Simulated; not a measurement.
We consider cubic perovskite BaSnO3, described by PBE (PAW).

Numerical settings: plane-wave cutoff 520 eV, 6×6×6 k mesh, perturbation theory, scalar-relativistic PAW data made under PBE.

The cell has the measured lattice parameters. Conventional cell: a = 4.1160 Å, b = 4.1160 Å, c = 4.1160 Å, α = 90.00°, β = 90.00°, γ = 90.00°.

Harmonic phonon frequencies (cm⁻¹; i marks an imaginary mode; at Γ without the LO shift):

```
q point                                                  frequencies
-------  -----------------------------------------------------------
Γ              0 0 0 129 129 129 205 205 205 224 224 224 631 631 631
X          94 94 124 124 143 226 231 231 236 236 242 394 636 636 698
M          67 92 103 103 152 217 217 252 252 302 302 378 493 640 740
R        56i 56i 56i 115 115 115 271 271 271 324 324 324 491 491 761
```

Imaginary modes appear, so the structure is dynamically unstable at this level.

Note: the run warned that the k mesh is coarse for the response to a field; the run finds an imaginary mode (56i cm⁻¹), so the cell is a saddle point at this level; the cell isn't this level's own, so it is under some stress, which shifts stiffness and frequencies.
